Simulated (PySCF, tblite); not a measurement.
# C₂H₅FO, a complex of two parts: NMR shifts, interaction energy, infrared bands, spin-spin couplings and electronic excitations

What NMR shifts, interaction energy, infrared bands, spin-spin couplings and electronic excitations should one expect for `CF` with `C=O`?

Computed with tblite 0.8.0 and PySCF 2.14.0; each step states its level. No surroundings beyond the atoms listed, unless a continuum is named. Atoms count from 0, parts from 1.

## 1. Starting point

9 atoms, charge 0, multiplicity 1; geometry: rigid parts in contact. Parts: 1 = atoms 0–4, `CF`, charge 0; 2 = atoms 5–8, `C=O`, charge 0.

## 2. Docking the parts with GFN2-xTB

The job: settings as JSON, then the geometry in Å.

```
{"job": {"kind": "dock", "xc": "GFN2-xTB", "basis": "xTB"}, "charge": 0, "multiplicity": 1, "parts": [{"atoms": "0-4", "charge": 0, "multiplicity": 1}, {"atoms": "5-8", "charge": 0, "multiplicity": 1}]}
C     -0.069143    -0.003186    -0.009033
F      1.282112     0.059608     0.167260
H     -0.533530    -0.112216     0.971657
H     -0.391012     0.921200    -0.489921
H     -0.288428    -0.865406    -0.639963
C      1.085747    -2.850359     0.152070
O     -0.093148    -2.819199    -0.022055
H      1.811249    -2.899577    -0.677246
H      1.541736    -2.832311     1.156266
```

With the program's defaults for keys left out, this is: GFN2-xTB search for minima from random contacts, gas phase.

Command:

```
> OMP_NUM_THREADS=1 python cluster_run.py task.json out
```

The driver reads the jobs from task.json and runs them one after another.

What it wrote:

```text
step      E/eV     max force
  0    -423.67008    0.444
  1    -423.67336    0.477
  2    -423.67816    0.248
  3    -423.68766    0.277
  4    -423.69918    0.390
  5    -423.70919    0.320
  6    -423.72116    0.339
  7    -423.73395    0.383
  8    -423.74483    0.393
  9    -423.75228    0.265
 10    -423.75576    0.169
 11    -423.75720    0.126
 12    -423.75838    0.077
 13    -423.75891    0.052
 14    -423.75910    0.046
 15    -423.75924    0.040
 16    -423.75939    0.041
 17    -423.75954    0.035
 18    -423.75969    0.044
 19    -423.75992    0.068
 20    -423.76040    0.122
 21    -423.76142    0.198
 22    -423.76352    0.254
 23    -423.76591    0.219
 24    -423.76723    0.129
 25    -423.76803    0.121
 26    -423.76825    0.045
 27    -423.76835    0.028
 28    -423.76843    0.042
 29    -423.76851    0.030
 30    -423.76853    0.012

distinct minima (kcal/mol above the one taken): 0.00 0.33 0.16 1.11 1.26
by PBE0-D3(BJ)/def2-SVP single points: 0.00 0.03 0.24 1.55 -
binding energy -2.632 kcal/mol
```

Relaxation path:

```
step  energy from step 0 (eV)  largest force (eV/Å)
   0                   0.0000                0.4442
   1                  -0.0033                0.4769
   2                  -0.0081                0.2474
   3                  -0.0176                0.2767
   4                  -0.0291                0.3902
   5                  -0.0391                0.3203
   6                  -0.0511                0.3390
   7                  -0.0639                0.3829
   8                  -0.0747                0.3924
   9                  -0.0822                0.2650
  10                  -0.0857                0.1683
  11                  -0.0871                0.1263
  12                  -0.0883                0.0759
  13                  -0.0888                0.0516
  14                  -0.0890                0.0460
  15                  -0.0892                0.0402
  16                  -0.0893                0.0415
  17                  -0.0895                0.0349
  18                  -0.0896                0.0448
  19                  -0.0898                0.0680
  20                  -0.0903                0.1221
  21                  -0.0913                0.1984
  22                  -0.0934                0.2543
  23                  -0.0958                0.2195
  24                  -0.0971                0.1290
  25                  -0.0980                0.1212
  26                  -0.0982                0.0453
  27                  -0.0983                0.0285
  28                  -0.0984                0.0411
  29                  -0.0984                0.0301
  30                  -0.0985                0.0122
```

Close pairs (by a distance rule), those that changed most:

```
 bond  before (Å)  after (Å)  change (Å)
C0–F1       1.364      1.368      +0.004
C5–O6       1.192      1.194      +0.002
C5–H7       1.103      1.101      -0.002
C5–H8       1.103      1.101      -0.002
C0–H4       1.091      1.090      -0.001
C0–H2       1.091      1.090      -0.001
C0–H3       1.091      1.090      -0.001
```

Contacts between the parts in the structure taken on (a selection, picked against the atoms' radii; other short pairs can be missing):

```
  atoms  distance (Å)  kind (by distance and angle)  angle (°)
F1···C5          2.75  inside the van der Waals sum          –
```

Minima and a leading contact of each: 0.00 kcal/mol, F1···C5 2.75 Å (inside the van der Waals sum); 0.33 kcal/mol, H3···O6 2.61 Å (inside the van der Waals sum); 0.17 kcal/mol, H4···O6 2.40 Å (weak hydrogen bond); 1.11 kcal/mol, F1···H8 2.49 Å (inside the van der Waals sum); 1.26 kcal/mol, H4···O6 2.53 Å (inside the van der Waals sum).

## 3. Optimising the geometry at PBE0-D3(BJ)/def2-SVPD

The job: settings as JSON, then the geometry in Å.

```
{"job": {"xc": "PBE0", "basis": "def2-SVPD", "d3": "d3bj", "grid": 2, "kind": "geom", "shake": 0.01}, "charge": 0, "multiplicity": 1, "parts": [{"atoms": "0-4", "charge": 0, "multiplicity": 1}, {"atoms": "5-8", "charge": 0, "multiplicity": 1}]}
C     -0.142757     0.083776    -0.029477
F      1.155506    -0.218327     0.082918
H     -0.636461     0.032128     0.946035
H     -0.193773     1.129576    -0.421373
H     -0.624760    -0.608547    -0.730706
C      1.199354    -2.959231     0.182963
O      0.036867    -3.011850    -0.016612
H      1.963576    -2.957053    -0.630690
H      1.632280    -2.915066     1.217428
```

What it wrote:

```text
step   0  E = -253.79558475  max force = 0.036448
step   1  E = -253.79843485  max force = 0.004799
step   2  E = -253.79849445  max force = 0.001530
step   3  E = -253.79848031  max force = 0.003458
step   4  E = -253.79854076  max force = 0.001122
step   5  E = -253.79854695  max force = 0.001755
step   6  E = -253.79856740  max force = 0.000439
step   7  E = -253.79857333  max force = 0.000185
optimisation converged
```

It took 35 s on 1 thread of Arm Neoverse V2, shared host; peak memory 0.56 GiB.

The steps of the relaxation:

```
step  energy from step 0 (eV)  largest force component (eV/Å)
   0                   0.0000                          1.8742
   1                  -0.0776                          0.2468
   2                  -0.0792                          0.0787
   3                  -0.0788                          0.1778
   4                  -0.0804                          0.0577
   5                  -0.0806                          0.0902
   6                  -0.0812                          0.0226
   7                  -0.0813                          0.0095
```

Distances of close pairs at the start and the end, largest changes first:

```
 bond  before (Å)  after (Å)  change (Å)
C0–F1       1.338      1.384      +0.047
C0–H3       1.118      1.098      -0.020
C5–O6       1.181      1.200      +0.020
C5–H8       1.122      1.114      -0.008
C0–H2       1.095      1.098      +0.004
C5–H7       1.116      1.114      -0.002
C0–H4       1.097      1.098      +0.001
```

The next job starts from the end point, and lists it.

```
                         at the end point                 value
  point group (found at 0.08 Å tolerance)                    C1
rotational constants (GHz, main isotopes)  15.224, 3.324, 2.835
                        dipole moment (D)                  1.12
```

Contacts at the end point (a selection, picked against the atoms' radii; other short pairs can be missing):

```
  atoms  distance (Å)  kind (by distance and angle)  angle (°)
F1···C5          2.79  inside the van der Waals sum          –
```

Against the parts relaxed at this level the binding energy is -3.20 kcal/mol, without counterpoise.

## 4. Shielding tensors: PBE0/pcSseg-2

The job: settings as JSON, then the geometry in Å.

```
{"job": {"kind": "nmr", "xc": "PBE0", "basis": "pcSseg-2"}, "charge": 0, "multiplicity": 1, "parts": [{"atoms": "0-4", "charge": 0, "multiplicity": 1}, {"atoms": "5-8", "charge": 0, "multiplicity": 1}]}
C     -0.026508     0.167440     0.031885
F      1.288710    -0.248223     0.147803
H     -0.489375     0.151273     1.027731
H     -0.034833     1.186372    -0.377352
H     -0.557351    -0.522871    -0.637059
C      1.084861    -3.026272     0.126010
O     -0.091993    -3.116894    -0.092012
H      1.837099    -2.994456    -0.695651
H      1.492507    -2.974690     1.161992
```

Method: GIAO PBE0/pcSseg-2 NMR shielding, non-relativistic, gas phase.

What it wrote:

```text
coarse grid: 7448 points
cycle   1  E = -253.9563155230  dE =  1.985e-01  |g| = 8.162e-01  |ddm| = 1.777e+00
cycle   2  E = -253.5642331981  dE =  3.921e-01  |g| = 1.648e+00  |ddm| = 1.489e+00
cycle   3  E = -254.0745694730  dE = -5.103e-01  |g| = 1.572e-01  |ddm| = 1.167e+00
cycle   4  E = -254.0777229984  dE = -3.154e-03  |g| = 8.788e-02  |ddm| = 9.670e-02
cycle   5  E = -254.0788475177  dE = -1.125e-03  |g| = 1.135e-02  |ddm| = 3.465e-02
cycle   6  E = -254.0788702445  dE = -2.273e-05  |g| = 3.765e-03  |ddm| = 6.494e-03
cycle   7  E = -254.0788730180  dE = -2.774e-06  |g| = 9.537e-04  |ddm| = 2.574e-03
final grid: 72088 points
cycle   8  E = -254.0761689726  dE = -5.535e-05  |g| = 1.037e-02  |ddm| = 2.396e-02
cycle   9  E = -254.0761229939  dE =  4.598e-05  |g| = 1.903e-02  |ddm| = 1.197e-02
cycle  10  E = -254.0761886854  dE = -6.569e-05  |g| = 2.134e-03  |ddm| = 8.715e-03
cycle  11  E = -254.0761895938  dE = -9.084e-07  |g| = 3.574e-04  |ddm| = 1.164e-03
cycle  12  E = -254.0761896069  dE = -1.312e-08  |g| = 1.878e-04  |ddm| = 1.891e-04
cycle  13  E = -254.0761896121  dE = -5.159e-09  |g| = 2.110e-05  |ddm| = 8.009e-05
cycle  14  E = -254.0761896121  dE = -6.838e-11  |g| = 4.114e-06  |ddm| = 1.430e-05
converged SCF energy = -254.0761896121

GIAO shielding tensors (ppm)
atom      isotropic    diamagn.    paramagn.     s11        s22        s33       span
  0 C      109.963     241.999    -132.036     73.105     76.521    180.263    107.158
  1 F      467.195     469.384      -2.188    425.337    482.169    494.079     68.742
  2 H       27.377      30.609      -3.232     24.857     24.955     32.318      7.461
  3 H       27.182      29.911      -2.730     24.221     25.254     32.069      7.847
  4 H       27.240      31.143      -3.903     23.929     26.330     31.461      7.532
  5 C      -21.857     247.968    -269.826   -112.345    -52.125     98.897    211.242
  6 O     -398.519     395.850    -794.369  -1117.209   -490.362    412.015   1529.224
  7 H       21.438      28.403      -6.965     20.387     20.968     22.958      2.571
  8 H       21.407      28.674      -7.267     20.291     20.943     22.988      2.697

== part 1 alone, relaxed ==
coarse grid: 4032 points
cycle   1  E = -139.6265704639  dE = -4.017e-03  |g| = 4.243e-01  |ddm| = 1.242e+00
cycle   2  E = -139.5978761555  dE =  2.869e-02  |g| = 6.273e-01  |ddm| = 4.409e-01
cycle   3  E = -139.6544096650  dE = -5.653e-02  |g| = 3.351e-02  |ddm| = 2.529e-01
cycle   4  E = -139.6545687976  dE = -1.591e-04  |g| = 1.057e-02  |ddm| = 1.625e-02
cycle   5  E = -139.6545920086  dE = -2.321e-05  |g| = 3.642e-03  |ddm| = 7.317e-03
cycle   6  E = -139.6545947408  dE = -2.732e-06  |g| = 1.911e-04  |ddm| = 1.854e-03
final grid: 38928 points
cycle   7  E = -139.6543039391  dE = -4.223e-05  |g| = 5.043e-03  |ddm| = 1.512e-02
cycle   8  E = -139.6543021631  dE =  1.776e-06  |g| = 6.114e-03  |ddm| = 4.888e-03
cycle   9  E = -139.6543094476  dE = -7.284e-06  |g| = 7.820e-04  |ddm| = 2.569e-03
cycle  10  E = -139.6543095322  dE = -8.469e-08  |g| = 2.377e-04  |ddm| = 4.317e-04
cycle  11  E = -139.6543095406  dE = -8.323e-09  |g| = 2.037e-05  |ddm| = 9.497e-05
cycle  12  E = -139.6543095406  dE = -4.769e-11  |g| = 1.346e-06  |ddm| = 7.682e-06
converged SCF energy = -139.6543095406

GIAO shielding tensors (ppm)
atom      isotropic    diamagn.    paramagn.     s11        s22        s33       span
  0 C      109.424     238.798    -129.374     73.776     73.778    180.717    106.942
  1 F      465.782     466.140      -0.358    420.108    488.615    488.622     68.514
  2 H       27.009      28.554      -1.545     24.272     25.028     31.726      7.453
  3 H       27.009      28.553      -1.545     24.272     25.028     31.726      7.454
  4 H       27.009      28.560      -1.551     24.272     25.028     31.726      7.454

== part 2 alone, relaxed ==
coarse grid: 3416 points
cycle   1  E = -114.3188745047  dE =  2.085e-01  |g| = 7.166e-01  |ddm| = 1.266e+00
cycle   2  E = -113.9146935537  dE =  4.042e-01  |g| = 1.597e+00  |ddm| = 1.536e+00
cycle   3  E = -114.4206991631  dE = -5.060e-01  |g| = 3.555e-02  |ddm| = 1.206e+00
cycle   4  E = -114.4209027194  dE = -2.036e-04  |g| = 2.373e-02  |ddm| = 3.971e-02
cycle   5  E = -114.4210234396  dE = -1.207e-04  |g| = 5.914e-03  |ddm| = 1.424e-02
cycle   6  E = -114.4210300114  dE = -6.572e-06  |g| = 1.426e-03  |ddm| = 4.322e-03
final grid: 33160 points
cycle   7  E = -114.4185558085  dE = -7.162e-06  |g| = 9.994e-03  |ddm| = 1.692e-02
cycle   8  E = -114.4184970984  dE =  5.871e-05  |g| = 2.051e-02  |ddm| = 1.245e-02
cycle   9  E = -114.4185737668  dE = -7.667e-05  |g| = 7.032e-04  |ddm| = 9.063e-03
cycle  10  E = -114.4185738762  dE = -1.095e-07  |g| = 8.068e-05  |ddm| = 5.301e-04
cycle  11  E = -114.4185738777  dE = -1.428e-09  |g| = 1.816e-05  |ddm| = 5.070e-05
cycle  12  E = -114.4185738777  dE = -7.216e-11  |g| = 1.211e-06  |ddm| = 1.483e-05
converged SCF energy = -114.4185738777

GIAO shielding tensors (ppm)
atom      isotropic    diamagn.    paramagn.     s11        s22        s33       span
  0 C      -20.383     248.543    -268.927   -111.526    -46.590     96.966    208.491
  1 O     -448.913     392.437    -841.350  -1227.693   -529.191    410.144   1637.836
  2 H       21.241      28.664      -7.423     20.771     21.303     21.650      0.879
  3 H       21.245      28.676      -7.431     20.805     21.294     21.637      0.831
```

Run time: 19 s. Hardware: 1 thread of Arm Neoverse V2, shared host; peak memory 0.73 GiB.

No reference compound was run at this level, so shieldings alone are listed.

```
atoms                       environment  σ (ppm)
   C5           carbon bonded to O, 2 H    -21.9
   C0           carbon bonded to F, 3 H    110.0
   H8  hydrogen on a carbon bonded to O    21.41
   H7  hydrogen on a carbon bonded to O    21.44
   H3  hydrogen on a carbon bonded to F    27.18
   H4  hydrogen on a carbon bonded to F    27.24
   H2  hydrogen on a carbon bonded to F    27.38
   F1              fluorine bonded to C    467.2
   O6                oxygen bonded to C   -398.5
```

Charges from the same density, by scheme (e):

```
atoms  Mulliken    IAO  Hirshfeld  ESP fit
   C0      0.20  -0.11      -0.02    -0.06
   F1     -0.32  -0.34      -0.12    -0.22
   C5      0.31   0.15       0.10     0.35
   O6     -0.37  -0.38      -0.22    -0.42
```

Mayer bond orders: C0–F1 0.86, C5–O6 2.01.

What binding changes (parts relaxed alone, same level, their own basis):

```
atom  σ alone (ppm)  σ in the cluster  shift on binding (ppm)
  O6        -448.91           -398.52                  -50.39
  C5         -20.38            -21.86                   +1.47
  F1         465.78            467.20                   -1.41
  C0         109.42            109.96                   -0.54
  H8          21.25             21.41                   -0.16
  H2          27.01             27.38                   -0.37
  H4          27.01             27.24                   -0.23
  H7          21.24             21.44                   -0.20
  H3          27.01             27.18                   -0.17
```

(Part 1 of 3 ends here.)
